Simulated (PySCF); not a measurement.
# BH4O− (SMILES [BH3-]O) at 6 levels

Wanted: a comparison of 6 runs (B3LYP/STO-6G, PBE/STO-6G, SVWN5/STO-6G, UPBE0/STO-6G, UMP2/STO-6G, UCCSD(T)/STO-6G) of BH4O−. Input form: a Python script.

The calculation is run with PySCF 2.14.0.

7 further runs of the same task are left out: 7 set aside as unsound or not needed.

## Step 1: The structure to begin with

BH4O−: 6 atoms, total charge -1, spin state singlet. As SMILES, `[BH3-]O`. The B1–H3 distance was set to 1.870 Å, away from the relaxed value. At this shape a bond of the SMILES string is far longer than usual.

Bond lengths: B1–O2 1.506 Å, B1–H4 1.218 Å, B1–H5 1.247 Å, O2–H6 0.957 Å. Angles: B1–O2–H6 105.4°, O2–B1–H4 108.0°, O2–B1–H5 110.8°, H4–B1–H5 109.8°.

## Step 2: The energy at B3LYP/STO-6G (run 1)

input.py reads:

```python
from pyscf import gto, dft

mol = gto.M(
    atom='''
B   -0.643376   0.064735  -0.224760
O   -0.582256   1.254605   0.695640
H    1.062740  -0.650510  -0.499740
H   -1.111006   0.433585  -1.287610
H   -1.357706  -0.834095   0.260690
H   -0.211936   0.923745   1.514090
''',
    verbose=4,
    basis='sto-6g',
    max_memory=1860,
    charge=-1,
)

mf = dft.RKS(mol, xc='b3lyp')
mf.grids.level = 5
mf.conv_tol = 1e-10
mf.kernel()
if not mf.converged:
    mf = mf.newton().run(mf.mo_coeff, mf.mo_occ)

etot = mf.e_tot
print('Final energy', etot)
```

Run with:

```bash
$ OMP_NUM_THREADS=1 python input.py
```

Log:

```text
PySCF version 2.14.0

[... 72 lines left out ...]
converged SCF energy = -101.923374064158
Final energy -101.9233740641576
```

Run time: 3.3 s. Hardware: 1 thread of Arm Neoverse V1, shared host; peak memory 0.18 GiB.

## Step 3: The energy at PBE/STO-6G (run 2)

job.py reads:

```python
from pyscf import gto, dft

molecule = gto.M(
    atom='''
B     -0.643376     0.064735    -0.224760
O     -0.582256     1.254605     0.695640
H      1.062740    -0.650510    -0.499740
H     -1.111006     0.433585    -1.287610
H     -1.357706    -0.834095     0.260690
H     -0.211936     0.923745     1.514090
''',
    verbose=3,
    spin=0,
    max_memory=1860,
    charge=-1,
    basis='sto-6g',
)

ks = dft.RKS(molecule)
ks.xc = 'pbe'
ks.conv_tol = 1e-10
ks.grids.level = 5
ks.kernel()
if not ks.converged:
    ks = ks.newton().run(ks.mo_coeff, ks.mo_occ)

energy = ks.e_tot
print('E(%s) = %.9f' % ('PBE', energy))
```

Run with:

```bash
$ OMP_NUM_THREADS=1 python job.py
```

Log:

```text
converged SCF energy = -101.779899072933
E(PBE) = -101.779899073
```

It took 2.9 s on 1 thread of Arm Neoverse V1, shared host; peak memory 0.18 GiB.

Runs 3 to 5 aren't shown in full; the table further down has their settings and results.

## Step 4: A single-point energy at UCCSD(T)/STO-6G (run 6)

calc.py reads:

```python
from pyscf import gto, cc

mol = gto.M(
    atom='''
B     -0.643376     0.064735    -0.224760
O     -0.582256     1.254605     0.695640
H      1.062740    -0.650510    -0.499740
H     -1.111006     0.433585    -1.287610
H     -1.357706    -0.834095     0.260690
H     -0.211936     0.923745     1.514090
''',
    verbose=3,
    spin=0,
    charge=-1,
    basis='sto-6g',
    max_memory=1860,
)

calc0 = mol.UHF()
calc0.conv_tol = 1e-10
calc0.kernel()
if not calc0.converged:
    calc0 = calc0.newton().run(calc0.mo_coeff, calc0.mo_occ)
for _ in range(3):
    mo, _, stable, _ = calc0.stability(return_status=True)
    if stable:
        break
    calc0.kernel(calc0.make_rdm1(mo, calc0.mo_occ))

mycc = cc.CCSD(calc0, frozen=2)
mycc.kernel()
e_t = mycc.ccsd_t()
etot = mycc.e_tot + e_t
print('E(%s) = %.9f' % ('CCSD(T)', etot))
```

Run with:

```bash
$ OMP_NUM_THREADS=1 python calc.py
```

Log:

```text
converged SCF energy = -101.281956702758  <S^2> = 2.3947067e-11  2S+1 = 1
<class 'pyscf.scf.uhf.UHF'> wavefunction is stable in the internal stability analysis
E(UCCSD) = -101.4083041763434  E_corr = -0.1263474735849376
UCCSD(T) correction = -0.00181307497256333
E(CCSD(T)) = -101.410117251
```

Run time: 0.96 s. Hardware: 1 thread of Arm Neoverse V1, shared host; peak memory 0.12 GiB.

## Step 5: All runs side by side

| run | level | follow instability | integration grid | energy (Eh) | HOMO energy (eV) | LUMO energy (eV) | HOMO–LUMO gap (eV) | wall time |
| --- | --- | --- | --- | --- | --- | --- | --- | --- |
| 1 | B3LYP/STO-6G | – | 5 | -101.923374 | 4.46 | 13.30 | 8.84 | 3.3 s |
| 2 | PBE/STO-6G | – | 5 | -101.779899 | 5.92 | 12.60 | 6.68 | 2.9 s |
| 3 | SVWN5/STO-6G | – | 5 | -101.011008 | 6.14 | 12.81 | 6.67 | 2.5 s |
| 4 | UPBE0/STO-6G | yes | 5 | -101.794223 | 4.27 | 13.71 | 9.43 | 13 s |
| 5 | UMP2/STO-6G | yes | – | -101.373509 | 0.66 | 18.17 | 17.50 | 0.86 s |
| 6 | UCCSD(T)/STO-6G | yes | – | -101.410117 | 0.66 | 18.17 | 17.50 | 0.96 s |

## Step 6: Outcome

| quantity | value |
| --- | --- |
| run 6: total energy | -101.41012 Eh |
| run 6: HOMO energy (Hartree–Fock orbitals) | 0.66 eV |
| run 6: LUMO energy (Hartree–Fock orbitals) | 18.17 eV |
| run 6: HOMO–LUMO gap (to an unbound level, set by the basis) | 17.50 eV |
| run 6: correlation energy (2 core orbitals frozen) | -128.2 mEh |
| run 6: (T) correction | -1.81 mEh |
| run 6: T1 diagnostic | 0.015 |

In words: Over runs 1, 2, 3, 4 the HOMO–LUMO gap runs from 6.67 eV (SVWN5/STO-6G) to 9.43 eV (UPBE0/STO-6G). The empty levels of an anion lie above zero and hang on the basis. Totals of different functionals can't be ranked against each other. In runs 1, 2, 3, 4, 5, 6 the HOMO lies above zero, so the outermost electron may be held by the basis alone. In runs 1, 2, 3, 4, 5, 6 the basis is minimal, so the values are rough. All runs together took 23 s, the longest 13 s.
